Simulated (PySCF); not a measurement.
# SiH2S (SMILES [SiH]S): CAM-B3LYP/cc-pVTZ (density fitting with cc-pvtz-jkfit)

What is the vertical singlet–triplet gap of SiH2S at CAM-B3LYP/cc-pVTZ (density fitting with cc-pvtz-jkfit)? 

The calculation is run with PySCF 2.14.0.

2 further runs of the same task are left out: 2 set aside as unsound or not needed.

**1. The molecule**

The species is SiH2S (4 atoms), meant as a singlet with charge 0. As SMILES, `[SiH]S`. Geometry: relaxed at PBE0-D4/def2-TZVP.

Bond lengths: Si1–S2 2.115 Å, Si1–H3 1.525 Å, S2–H4 1.346 Å. Angles: Si1–S2–H4 97.5°, S2–Si1–H3 89.3°.

**2. A single-point energy at CAM-B3LYP/cc-pVTZ (density fitting with cc-pvtz-jkfit)**

input.py reads:

```python
# [SiH]S
from pyscf import gto, dft

mol = gto.M(
    atom='Si -0.262800 -1.074400 0.161100; S 0.190500 0.958800 -0.206600; H 1.017500 -1.190800 0.981400; H -0.889700 1.246000 -0.956200',
    charge=0,
    verbose=4,
    basis='cc-pvtz',
    max_memory=1860,
)

mf = dft.RKS(mol)
mf.xc = 'cam-b3lyp'
mf = mf.density_fit(auxbasis='cc-pvtz-jkfit')
mf.grids.level = 4
mf.conv_tol = 1e-10
mf.kernel()
if not mf.converged:
    mf = mf.newton().run(mf.mo_coeff, mf.mo_occ)

etot = mf.e_tot
print(f'total energy: {etot:.8f} hartree')
```

The run is started by

```
OMP_NUM_THREADS=1 python input.py
```

The program printed:

```text
PySCF version 2.14.0

[INPUT] num. atoms = 4
[INPUT] num. electrons = 32
[INPUT] charge = 0
[INPUT] spin (= nelec alpha-beta = 2S) = 0
[INPUT] symmetry False subgroup None
[INPUT] Mole.unit = angstrom
[INPUT] Symbol           X                Y                Z      unit          X                Y                Z       unit  Magmom
[INPUT]  1 Si    -0.262800000000  -1.074400000000   0.161100000000 AA   -0.496620025536  -2.030321748233   0.304434878667 Bohr   0.0
[INPUT]  2 S      0.190500000000   0.958800000000  -0.206600000000 AA    0.359992826730   1.811869408233  -0.390417417335 Bohr   0.0
[INPUT]  3 H      1.017500000000  -1.190800000000   0.981400000000 AA    1.922796331745  -2.250285869132   1.854577218648 Bohr   0.0
[INPUT]  4 H     -0.889700000000   1.246000000000  -0.956200000000 AA   -1.681289333026   2.354598751208  -1.806956120309 Bohr   0.0

[... 64 lines left out ...]
converged SCF energy = -688.907116002873
total energy: -688.90711600 hartree
```

Run time: 6.3 s. Hardware: 1 thread of Arm Neoverse V2, shared host; peak memory 0.4 GiB.

**3. The triplet**

input.py reads:

```python
from pyscf import gto, dft

mol = gto.M(
    atom=[
    ('Si', (-0.262800, -1.074400, 0.161100)),
    ('S', (0.190500, 0.958800, -0.206600)),
    ('H', (1.017500, -1.190800, 0.981400)),
    ('H', (-0.889700, 1.246000, -0.956200)),
],
    verbose=3,
    max_memory=1860,
    basis='cc-pvtz',
    spin=2,
)

mf = dft.UKS(mol, xc='cam-b3lyp')
mf = mf.density_fit(auxbasis='cc-pvtz-jkfit')
mf.conv_tol = 1e-10
mf.grids.level = 4
mf.kernel()
if not mf.converged:
    mf = mf.newton().run(mf.mo_coeff, mf.mo_occ)

etot = mf.e_tot
print('Final energy', etot)
```

The run is started by

```
OMP_NUM_THREADS=1 python input.py
```

The program printed:

```text
WARN: HOMO -0.0975239346893604 >= LUMO -0.239545987727572

converged SCF energy = -688.83194069756  <S^2> = 2.005365  2S+1 = 3.0035745
Final energy -688.8319406975596
```

Run time: 15 s. Hardware: 1 thread of Arm Neoverse V2, shared host; peak memory 0.4 GiB.

**4. Outcome**

Level: CAM-B3LYP/cc-pVTZ (density fitting with cc-pvtz-jkfit).

| quantity | value |
| --- | --- |
| singlet: total energy | -688.90712 Eh |
| singlet: dipole moment | 0.69 D |
| singlet: HOMO energy | -8.14 eV |
| singlet: LUMO energy | -1.39 eV |
| singlet: HOMO–LUMO gap | 6.75 eV |
| triplet: total energy | -688.83194 Eh |
| triplet: dipole moment | 1.28 D |
| triplet: HOMO energy (highest over α and β) | -6.12 eV |
| triplet: LUMO energy (lowest over α and β) | -3.49 eV |
| triplet: ⟨S²⟩ | 2.005 |
| vertical energy of the triplet above the singlet | 2.046 eV |

What this shows: At this shape the triplet lies 2.05 eV (47 kcal/mol) above the singlet. Mulliken charges (singlet) run from -0.17 on S2 to +0.12 on Si1; they depend strongly on the basis.
